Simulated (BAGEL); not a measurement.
**NH (imidogen) at FCI/STO-3G (density fitting with qzvpp-jkfit)**

Aim: the vertical ionisation energy of NH (imidogen) at FCI/STO-3G (density fitting with qzvpp-jkfit), from 2 runs. 

Program for the calculation: BAGEL 1.2.2.

6 further runs of the same task are left out: 6 set aside as unsound or not needed.

**1. Starting point**

NH has 2 atoms, charge 0, and is taken as a triplet. As SMILES, `[NH]`. The bond length is the measured one.

Bond lengths: N1–H2 1.036 Å.

**2. The energy at FCI/STO-3G (density fitting with qzvpp-jkfit)**

Contents of fci.json:

```json
{ "bagel": [

{
  "title": "molecule",
  "basis": "sto-3g",
  "df_basis": "qzvpp-jkfit",
  "angstrom": true,
  "geometry": [
    { "atom": "N", "xyz": [    0.000000,    0.000000,    0.000000 ] },
    { "atom": "H", "xyz": [    0.000000,    0.000000,    1.036210 ] }
  ]
},
{ "title": "hf" },
{ "title": "fci", "nstate": 1, "ncore": 1, "nspin": 2 }

]}
```

The run is started by

```bash
BAGEL_NUM_THREADS=1 BAGEL fci.json > fci.out
```

Output:

```text
* using 1 threads per process

  ===============================================================
  ===============================================================

  *** Geometry ***

  { "atom" : "N", "xyz" : [      0.000000,      0.000000,      0.000000 ] },
  { "atom" : "H", "xyz" : [      0.000000,      0.000000,      1.958153 ] },

  Number of auxiliary basis functions:       95

  Since a DF basis is specified, we compute 2- and 3-index integrals:
    o Being stored without compression. Storage requirement is 0.000 GB

  Number of basis functions:        6
  Number of electrons      :        8

    * METHOD: MOLECULE                             0.01

  *** RHF ***

  === Nuclear Repulsion ===
     3.5747970727

      * DIIS with orbital gradients will be used.

  === RHF iteration (sto-3g) ===
      0        -54.13211128          0.01279121           0.00
      1        -54.13429837          0.00131651           0.00
      2        -54.13433486          0.00014087           0.00
      3        -54.13433537          0.00001908           0.00
      4        -54.13433538          0.00000004           0.00
      5        -54.13433538          0.00000000           0.00
    * SCF iteration converged.

    * Permanent dipole moment:
           (    0.000000,    -0.000000,    -0.512655) a.u.

    * METHOD: HF                                   0.02

  ---------------------------
        FCI calculation
  ---------------------------

  Performs exactly the same way as Knowles & Handy 1984 CPL

  o alpha-beta strings
      length:            15
  o size of the space
      determinant space:  50
      spin-adapted space: 45

  o single displacement lists (alpha)
      length:            40
  o single displacement lists (beta)
      length:            80

     guess   0:   closed 11...                open ..11.

  === FCI iteration ===

      0  0       -54.25766654     2.86e-02      0.00
      1  0       -54.28431609     3.01e-03      0.00
      2  0       -54.28471636     4.29e-04      0.00
      3  0       -54.28472344     6.93e-05      0.00
      4  0       -54.28472359     8.65e-06      0.00
      5  0       -54.28472359     2.30e-06      0.00
      6  0       -54.28472359     1.78e-07      0.00
      7  0       -54.28472359     3.28e-09      0.00
      8  0 *     -54.28472359     2.83e-15      0.00

     * ci vector, state   0, <S^2> = 2.0000
       22aa.    -0.9904233582
       2.aa2     0.0878066260

    * METHOD: FCI                                  0.00

  ===============================================================
```

It took 0.18 s on 1 thread of Arm Neoverse V2, shared host.

**3. The doublet cation at the same level**

Contents of input.json:

```json
{ "bagel" : [

{
  "title" : "molecule",
  "basis" : "sto-3g",
  "df_basis" : "qzvpp-jkfit",
  "angstrom" : true,
  "geometry" : [
    { "atom" : "N", "xyz" : [       0.000000,       0.000000,       0.000000 ] },
    { "atom" : "H", "xyz" : [       0.000000,       0.000000,       1.036210 ] }
  ]
},

{
  "title" : "hf",
  "charge" : 2
},

{
  "title" : "fci",
  "nstate" : 1,
  "charge" : 1,
  "ncore" : 1,
  "nspin" : 1
}

]}
```

The run is started by

```bash
BAGEL_NUM_THREADS=1 BAGEL input.json > input.out
```

Output:

```text
* using 1 threads per process

  ===============================================================
  ===============================================================

  *** Geometry ***

  { "atom" : "N", "xyz" : [      0.000000,      0.000000,      0.000000 ] },
  { "atom" : "H", "xyz" : [      0.000000,      0.000000,      1.958153 ] },

  Number of auxiliary basis functions:       95

  Since a DF basis is specified, we compute 2- and 3-index integrals:
    o Being stored without compression. Storage requirement is 0.000 GB

  Number of basis functions:        6
  Number of electrons      :        8

    * METHOD: MOLECULE                             0.01

  *** RHF ***

  === Nuclear Repulsion ===
     3.5747970727

      * DIIS with orbital gradients will be used.

  === RHF iteration (sto-3g) ===
      0        -52.71733836          0.09320158           0.00
      1        -52.81787891          0.01164967           0.00
      2        -52.81957906          0.00038983           0.00
      3        -52.81958147          0.00004016           0.00
      4        -52.81958150          0.00000216           0.00
      5        -52.81958150          0.00000000           0.00
    * SCF iteration converged.

    * Permanent dipole moment:
           (   -0.000000,    -0.000000,    -0.913493) a.u.

    * METHOD: HF                                   0.02

  ---------------------------
        FCI calculation
  ---------------------------

  Performs exactly the same way as Knowles & Handy 1984 CPL

  o alpha-beta strings
      length:            20
  o size of the space
      determinant space:  100
      spin-adapted space: 75

  o single displacement lists (alpha)
      length:            90
  o single displacement lists (beta)
      length:            80

     guess   0:   closed 11...                open ...1.

  === FCI iteration ===

      0  0       -53.79742738     2.76e-02      0.00
      1  0       -53.86263537     7.64e-03      0.00
      2  0       -53.86609161     1.13e-03      0.00
      3  0       -53.86618001     2.18e-04      0.00
      4  0       -53.86618411     6.45e-05      0.00
      5  0       -53.86618444     9.61e-06      0.00
      6  0       -53.86618444     1.73e-06      0.00
      7  0       -53.86618444     1.88e-07      0.00
      8  0       -53.86618444     3.23e-08      0.00
      9  0       -53.86618444     3.36e-09      0.00
     10  0       -53.86618444     2.42e-10      0.00
     11  0 *     -53.86618444     2.03e-11      0.00

     * ci vector, state   0, <S^2> = 0.7500
       22.a.    -0.9641288892
       2a.ab    -0.1205105517
       2.2a.     0.1138522208
       2b.aa     0.1081429572
       a2.ab     0.0853137238
       .22a.     0.0840128762
       ab2a.     0.0574065989
       2..a2    -0.0560965379
       ba2a.     0.0521135825
       b2.aa    -0.0501214862

    * METHOD: FCI                                  0.00

  ===============================================================
```

Run time: 0.18 s. Hardware: 1 thread of Arm Neoverse V2, shared host.

**4. What came out**

Level: FCI/STO-3G (density fitting with qzvpp-jkfit), 1 core orbital frozen.

| quantity | value |
| --- | --- |
| triplet NH: total energy | -54.28472 Eh |
| doublet cation: total energy | -53.86618 Eh |
| vertical ionisation energy (to the doublet cation) | 11.389 eV |

In words: The vertical ionisation energy comes to 11.39 eV (1099 kJ/mol). In a minimal basis such a difference can be off by several eV, whatever the method.
